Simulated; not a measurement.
in.yaml

```yaml
crystal:
  periodic: [false, false, false]
  atoms:
    - {symbol: C, position_ang: [0.012256, 0.088383, 1.090781]}
    - {symbol: Ge, position_ang: [-0.037744, 0.088383, 0.790781]}
    - {symbol: Si, position_ang: [0.038876, 0.318850, -1.707800]}
    - {symbol: H, position_ang: [0.121985, -2.254555, -0.684703]}
basis:
  gaussian: {orbitals: STO-3G}
magnetization: {spin_polarized: false, initial_magnetization: 1}
hamiltonian: {pseudopotentials: {relativity: scalar}}
correlation: {method: sc_nevpt2, electrons: all, active_space: {window: {electrons: 5, orbitals: 8}}}
```

```sh
$ dft run in.yaml --threads 1 --pin off --events-out ev --progress --plain --max-ram 2393MiB
```

**Question.** One thing in this input was set wrong on purpose, beside settings that are merely unusual. What is the gravest fault, and what does the program do?

**Answer.** Atoms on top of each other. How the run ends: converged.
```
356 factors; integrals over basis functions are off by at most 3.8e-5 eV
mean field evaluation 1: about -63325.5966 eV, gradient 1.6e2 eV
mean field evaluation 2: about -63325.8299 eV, gradient 1.6e2 eV
mean field evaluation 4: about -63352.0669 eV, gradient 3.6e1 eV
mean field evaluation 8: about -63358.0658 eV, gradient 2.7e-1 eV
mean field evaluation 16: about -63358.0650 eV, gradient 2.0e-1 eV
mean field evaluation 32: about -63357.2448 eV, gradient 4.6e-3 eV
mean field evaluation 64: about -63325.6170 eV, gradient 1.6e2 eV
a density is far from that of the atoms, so the factors are made again for it
391 factors; integrals over basis functions are off by at most 1.4e-5 eV
mean field evaluation 96: about -63357.3816 eV, gradient 2.0e0 eV
mean field evaluation 128: about -63341.0195 eV, gradient 1.5e1 eV
mean field -63358.06673962 eV, -2328.3660070411 hartree, gradient 1.8e-6 eV, S^2 0.750000; 5 other end points of the search recorded, 0 dependent functions left out
reference -63358.06673962 eV, -2328.3660070411 hartree; 27, 26 occupied and 6, 7 virtual orbitals, 391 factors
state -63360.47734356 eV, -2328.4545951019 hartree
state -63360.47734356 eV, -2328.4545951019 hartree; corrected -63361.69254781 eV, -2328.4992530343 hartree
Total energy: -63361.69254781 eV, -2328.4992530343 hartree
Relativity: scalar
```

Run time: the calculation behind this (4 atoms in its input) took 3 s on one thread of Intel Xeon Platinum 8488C. The host was shared, and the program was a development build.
